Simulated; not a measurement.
The input, for the program:

```yaml
crystal:
  periodic: [false, false, false]
  atoms:
    - {symbol: C, position_ang: [0.000000, 0.000000, 0.794175]}
    - {symbol: C, position_ang: [0.000000, 0.000000, -0.427825]}
    - {symbol: Si, position_ang: [0.000000, 0.000000, -2.227125]}
    - {symbol: H, position_ang: [0.000000, 0.000000, 1.860775]}
basis:
  gaussian: {orbitals: STO-3G}
magnetization: {spin_polarized: true, initial_magnetization: 1}
correlation: {method: mp2, electrons: outside_noble_gas}
scf: {lower_state_search: off}
output: {forces: true}
```

```sh
$ dft run in.yaml --threads 1 --pin off --events-out ev --progress --plain --max-ram 2393MiB
```

Question: Roughly how long does this take on 1 thread of Arm Neoverse V1, shared host, and how much host memory?

Answer: 0.21 s wall and 0.16 GiB.

```
these checks for a lower state are left out or cut short: starts, cluster_reference, orbital_swaps, neighbouring_geometries, increment
238 factors; integrals over basis functions are off by at most 2.7e-5 eV
mean field evaluation 1: about -9817.1848 eV, gradient 1.0e1 eV
mean field evaluation 2: about -9817.1967 eV, gradient 1.0e1 eV
mean field evaluation 4: about -9818.5246 eV, gradient 1.6e0 eV
mean field evaluation 8: about -9818.6398 eV, gradient 5.8e-1 eV
mean field evaluation 16: about -9818.7289 eV, gradient 2.6e-6 eV
mean field -9818.72889085 eV, -360.8316313654 hartree, gradient 2.2e-6 eV, S^2 1.085717; 0 other end points of the search recorded, 0 dependent functions left out
7 core orbitals not correlated: weight in the atoms' cores, before any rotation towards them, 1.000 or more for the frozen orbitals, at most 0.000 for the correlated occupied ones
reference -9818.72889085 eV, -360.8316313654 hartree; 7, 6 occupied and 6, 7 virtual orbitals, 238 factors
second order -3.57171960 eV of doubles, -0.00000000 eV of singles
the calculation of the forces begins
Total energy: -9822.30061045 eV, -360.9628896396 hartree
Atom 0 at     0.000000     0.000000     0.794175 Å, force    -0.000000     0.000000    -9.639387 eV/Å
Atom 1 at     0.000000     0.000000    -0.427825 Å, force    -0.000000     0.000000     9.858391 eV/Å
Atom 2 at     0.000000     0.000000    -2.227125 Å, force     0.000000    -0.000000    -0.922173 eV/Å
Atom 3 at     0.000000     0.000000     1.860775 Å, force     0.000000    -0.000000     0.703168 eV/Å
Dipole moment:    -0.000000     0.000000    -0.117680 e Å
Checks for a lower state left out: starts, cluster_reference, orbital_swaps, neighbouring_geometries, increment
```

Forces (eV/Å):
```
C    0.000  0.000 -9.639
C    0.000  0.000  9.858
Si   0.000  0.000 -0.922
H    0.000  0.000  0.703
```
